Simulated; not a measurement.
Input file:

```yaml
crystal:
  periodic: [false, false, false]
  atoms:
    - {symbol: Ge, position_ang: [0.000000, 0.000000, 0.000000]}
    - {symbol: Al, position_ang: [0.000000, 0.000000, 2.443000]}
basis:
  gaussian: {orbitals: cc-pVDZ}
total_charge: 1
magnetization: {spin_polarized: false}
correlation: {method: ccsdtq, electrons: outside_noble_gas}
```

```sh
$ dft run in.yaml --threads 1 --pin off --events-out ev --progress --plain --max-ram 2393MiB
```

The program prints:

```
848 factors; integrals over basis functions are off by at most 9.5e-8 eV
mean field evaluation 1: about -63045.7001 eV, gradient 8.0e0 eV
mean field evaluation 2: about -63045.7504 eV, gradient 8.0e0 eV
mean field evaluation 4: about -63046.1363 eV, gradient 4.8e-1 eV
mean field evaluation 8: about -63046.1392 eV, gradient 1.2e-3 eV
mean field evaluation 16: about -63046.1392 eV, gradient 1.8e-4 eV
mean field evaluation 32: about -63046.3512 eV, gradient 3.3e-3 eV
mean field evaluation 64: about -63046.1392 eV, gradient 7.2e-7 eV
mean field evaluation 96: about -63045.4045 eV, gradient 9.1e0 eV
mean field evaluation 128: about -63045.6689 eV, gradient 7.3e0 eV
mean field evaluation 160: about -63046.3512 eV, gradient 1.9e-6 eV
...
cycle  29  -3.97936871 eV  change    1.1e-4 eV  update   3.3e-5
cycle  30  -3.97939644 eV  change   -2.8e-5 eV  update   2.0e-5
cycle  31  -3.97944388 eV  change   -4.7e-5 eV  update   1.3e-5
cycle  32  -3.97945468 eV  change   -1.1e-5 eV  update   4.9e-6
cycle  33  -3.97945744 eV  change   -2.8e-6 eV  update   2.7e-6
cycle  34  -3.97946008 eV  change   -2.6e-6 eV  update   1.4e-6
cycle  35  -3.97945825 eV  change    1.8e-6 eV  update   8.0e-7
cycle  36  -3.97945901 eV  change   -7.6e-7 eV  update   4.2e-7
cycle  37  -3.97945928 eV  change   -2.7e-7 eV  update   2.6e-7
cycle  38  -3.97945909 eV  change    1.9e-7 eV  update   1.8e-7
WARN: these amplitudes may be one of several solutions (largest doubles amplitude 0.95, level shift 0.00 eV)
Total energy: -63050.11861970 eV, -2317.0491223687 hartree
```

Ran on 1 thread of Arm Neoverse V1, shared host: 26 s wall, 0.18 GiB peak host memory.
